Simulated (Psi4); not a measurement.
**M06-2X/6-311+G(d,p) run of C2H2ClF (1-chloro-2-fluoroethylene)**

What is the vertical singlet–triplet gap of C2H2ClF (1-chloro-2-fluoroethylene) at M06-2X/6-311+G**? 

The results are computed with Psi4 1.11.

2 further runs of the same task are left out: 1 that didn't finish, 1 set aside as unsound or not needed.

## (1) The system as given

The species is C2H2ClF (6 atoms), meant as a singlet with charge 0. As SMILES, `F/C=C/Cl`. Geometry: relaxed at PBE0-D4/def2-TZVP.

Bond lengths: F1–C2 1.333 Å, C2–C3 1.320 Å, C3–Cl4 1.713 Å, C2–H5 1.083 Å, C3–H6 1.081 Å. Angles: F1–C2–C3 120.7°, C2–C3–Cl4 121.4°, F1–C2–H5 113.8°, C3–C2–H5 125.5°, C2–C3–H6 122.6°, Cl4–C3–H6 116.0°.

## (2) A single-point energy at M06-2X/6-311+G(d,p)

Input file input.dat:

```
memory 1600 MB

molecule {
  0 1
  F     -0.308300     1.774900     0.089700
  C     -0.015000     0.565100    -0.386500
  C      0.005100    -0.486500     0.411700
  Cl     0.378700    -2.049200    -0.181100
  H      0.191800     0.551900    -1.449500
  H     -0.210300    -0.420200     1.469400
  units angstrom
  symmetry c1
}

set basis 6-311+G**
set puream true
set e_convergence 1e-09
set d_convergence 1e-08
set scf_type pk
set dft_radial_points 99
set dft_spherical_points 590

energy_value, wavefunction = energy('m06-2x', return_wfn=True)
oeprop(wavefunction, 'WIBERG_LOWDIN_INDICES', 'MULLIKEN_CHARGES', 'DIPOLE', title='M06-2X')
```

Started as:

```sh
psi4 -n 1 input.dat output.dat
```

output.dat:

```text
[...]
  Running in c1 symmetry.
[...]
  Nuclear repulsion =  140.994058844754903
[...]
  Multiplicity = 1
[...]
  Nalpha       = 20
  Nbeta        = 20
[...]
    Number of basis functions: 108
[...]
   @RKS iter   1:  -637.29911993539781   -2.39619e-01   4.28597e-03 DIIS/ADIIS
[...]
   @RKS iter  11:  -637.39957156016874   -2.79670e-11   9.43888e-09 DIIS
[...]
    Orbital Energies [Eh]
    ---------------------
    Doubly Occupied:
       1A   -102.693052     2A    -25.272071     3A    -10.646197
       4A    -10.611739     5A     -9.835458     6A     -7.560752
       7A     -7.553727     8A     -7.553694     9A     -1.394712
      10A     -0.997805    11A     -0.861868    12A     -0.712361
      13A     -0.637942    14A     -0.599838    15A     -0.583838
      16A     -0.507395    17A     -0.484872    18A     -0.448627
      19A     -0.394081    20A     -0.322817
[...]
  @RKS Final Energy:  -637.39957156016874
   => Energetics <=
    Nuclear Repulsion Energy =            140.9940588447549032
    One-Electron Energy =               -1157.9247270459200081
    Two-Electron Energy =                 403.4730194291897760
    DFT Exchange-Correlation Energy =     -23.9419227881934766
    Empirical Dispersion Energy =           0.0000000000000000
    VV10 Nonlocal Energy =                  0.0000000000000000
    Total Energy =                       -637.3995715601687380
[...]
 Multipole Moments:
 ------------------------------------------------------------------------------------
     Multipole            Electronic (a.u.)      Nuclear  (a.u.)        Total (a.u.)
 ------------------------------------------------------------------------------------
 L = 1.  Multiply by 2.5417464519 to convert [e a0] to [Debye]
 Dipole X            :          0.0939204           -0.0746452            0.0192752
 Dipole Y            :         -0.3607713            0.3324546           -0.0283167
 Dipole Z            :         -0.1767599            0.1006913           -0.0760686
 Magnitude           :                                                    0.0834254
[...]
  Mulliken Charges: (a.u.)
   Center  Symbol    Alpha    Beta     Spin     Total
       1     F     4.56213  4.56213  0.00000 -0.12426
       2     C     3.08001  3.08001  0.00000 -0.16003
       3     C     3.11178  3.11178  0.00000 -0.22356
       4    CL     8.45514  8.45514  0.00000  0.08972
       5     H     0.40499  0.40499  0.00000  0.19002
       6     H     0.38595  0.38595  0.00000  0.22810
   Total alpha = 20.00000, Total beta = 20.00000, Total charge =  0.00000
  Wiberg Bond Indices using Orthogonal Lowdin Orbitals:
[...]
```

Wall time 47 s (1 thread of Intel Xeon Platinum 8259CL at 2.50GHz (Skylake/Cascade Lake), shared host); peak memory 0.59 GiB.

## (3) The triplet, same level

Input file calc.in:

```
memory 1600 MB

molecule molecule1 {
  0 3
  F     -0.308300     1.774900     0.089700
  C     -0.015000     0.565100    -0.386500
  C      0.005100    -0.486500     0.411700
  Cl     0.378700    -2.049200    -0.181100
  H      0.191800     0.551900    -1.449500
  H     -0.210300    -0.420200     1.469400
  units angstrom
  symmetry c1
}

set {
  basis                6-311+G**
  reference            uks
  puream               true
  e_convergence        1e-09
  d_convergence        1e-08
  scf_type             pk
  dft_radial_points    99
  dft_spherical_points 590
  maxiter              200
}

energy_value, wavefunction = energy("m06-2x", return_wfn=True)
oeprop(wavefunction, "LOWDIN_CHARGES", "QUADRUPOLE", "MAYER_INDICES")
```

Started as:

```sh
psi4 -n 1 calc.in calc.out
```

calc.out:

```text
[...]
  Running in c1 symmetry.
[...]
  Nuclear repulsion =  140.994058844754903
[...]
  Multiplicity = 3
[...]
  Nalpha       = 21
  Nbeta        = 19
[...]
    Number of basis functions: 108
[...]
   @UKS iter   1:  -637.00179827458658    5.77022e-02   5.88850e-03 DIIS/ADIIS
[...]
   @UKS iter  15:  -637.23838031038736   -5.68434e-13   4.88565e-09 DIIS
[...]
   @S^2 Observed:                2.009910790E+00
[...]
    Orbital Energies [Eh]
    ---------------------
    Alpha Occupied:
       1A   -102.714916     2A    -25.278946     3A    -10.626647
       4A    -10.611770     5A     -9.855405     6A     -7.579512
       7A     -7.576901     8A     -7.573372     9A     -1.400478
      10A     -1.019603    11A     -0.889351    12A     -0.721692
      13A     -0.645334    14A     -0.610377    15A     -0.607548
      16A     -0.521076    17A     -0.487416    18A     -0.485377
      19A     -0.407868    20A     -0.375682    21A     -0.170912
    Alpha Virtual:
      22A      0.019877    23A      0.024942    24A      0.035219
      25A      0.061044    26A      0.066918    27A      0.084135
[...]
  @UKS Final Energy:  -637.23838031038736
   => Energetics <=
    Nuclear Repulsion Energy =            140.9940588447549032
    One-Electron Energy =               -1157.4578142375855805
    Two-Electron Energy =                 403.1635243134525695
    DFT Exchange-Correlation Energy =     -23.9381492310092874
    Empirical Dispersion Energy =           0.0000000000000000
    VV10 Nonlocal Energy =                  0.0000000000000000
    Total Energy =                       -637.2383803103874698
[...]
 Multipole Moments:
 ------------------------------------------------------------------------------------
     Multipole            Electronic (a.u.)      Nuclear  (a.u.)        Total (a.u.)
 ------------------------------------------------------------------------------------
 L = 1.  Multiply by 2.5417464519 to convert [e a0] to [Debye]
 Dipole X            :          0.1166138           -0.0746452            0.0419685
 Dipole Y            :         -0.5823265            0.3324546           -0.2498719
 Dipole Z            :         -0.1053830            0.1006913           -0.0046917
 Magnitude           :                                                    0.2534154
 L = 2.  Multiply by 1.3450342976 to convert [e a0^2] to [Debye ang]
 Quadrupole XX       :        -34.0372090           10.9084308          -23.1287782
 Quadrupole XY       :         58.7409560          -58.3956842            0.3452718
[...]
```

Run time: 89 s. Hardware: 1 thread of Intel Xeon Platinum 8259CL at 2.50GHz (Skylake/Cascade Lake), shared host; peak memory 0.59 GiB.

## (4) Results

Level: M06-2X/6-311+G**.

| quantity | value |
| --- | --- |
| singlet: total energy | -637.39957 Eh |
| singlet: dipole moment | 0.21 D |
| singlet: HOMO energy | -8.78 eV |
| singlet: LUMO energy | 0.47 eV |
| singlet: HOMO–LUMO gap | 9.25 eV |
| triplet: total energy | -637.23838 Eh |
| triplet: dipole moment | 0.64 D |
| triplet: HOMO energy (highest over α and β) | -4.65 eV |
| triplet: LUMO energy (lowest over α and β) | -3.41 eV |
| triplet: ⟨S²⟩ | 2.010 |
| vertical energy of the triplet above the singlet | 4.386 eV |

In words: At this shape the triplet lies 4.39 eV (423 kJ/mol) above the singlet. Mulliken charges (singlet) run from -0.22 on C3 to +0.23 on H6; in a basis this large or diffuse they mean little.
